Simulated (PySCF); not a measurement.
Molecule: `N#CC(F)C#N`, C$_{3}$HFN$_{2}$.

Cartesian coordinates in Å; atom numbers follow the order of the lines, from 1:
```xyz
7

N    -2.092   -1.085   -0.092
C    -1.179   -0.406   -0.018
C    -0.008    0.461    0.073
F    -0.025    1.405   -0.926
C     1.195   -0.362   -0.014
N     2.131   -1.008   -0.087
H    -0.020    1.000    1.036
```

Frames of a GFN2-xTB Langevin trajectory at 600 K; GIAO PBE0/pcSseg-1 shieldings in PySCF 2.14.0 with density-fitted response routines, gas phase, non-relativistic; equivalent atoms averaged within each frame.

References, each an isolated molecule treated in the same way: ¹⁵N (σ = 267.73 ppm) vs NH3; ¹³C (σ = 186.93 ppm), ¹H (σ = 31.72 ppm) against TMS; ¹⁹F (σ = 170.95 ppm) vs CFCl3. The references are static minima.

Question: How do the shifts (ppm) fluctuate along the trajectory?

Answer: 
```csv
time (fs),N1/N6,C2/C5,C3,F4,H7
250,328.5,116.5,68.3,-222.1,5.69
425,337.5,116.4,63.3,-192.4,4.66
625,342.0,118.4,70.7,-208.1,7.69
800,336.0,120.8,61.5,-247.1,5.14
1000,312.0,114.1,69.8,-239.3,5.41
mean of frames,331.2,117.2,66.7,-221.8,5.72
standard deviation,11.8,2.5,4.1,22.3,1.17
```

5 frames give an uncertainty of the mean of about the standard deviation over 2.2 at best, since frames this close in time may not be independent; classical motion lacks zero-point vibration, and the reference would need the same averaging.

Time and hardware: 4 timed runs behind this (PBE0/pcSseg-1 NMR shielding; inputs of 7 atoms) took 12 to 20 s of wall time each, on one thread (processor not recorded).
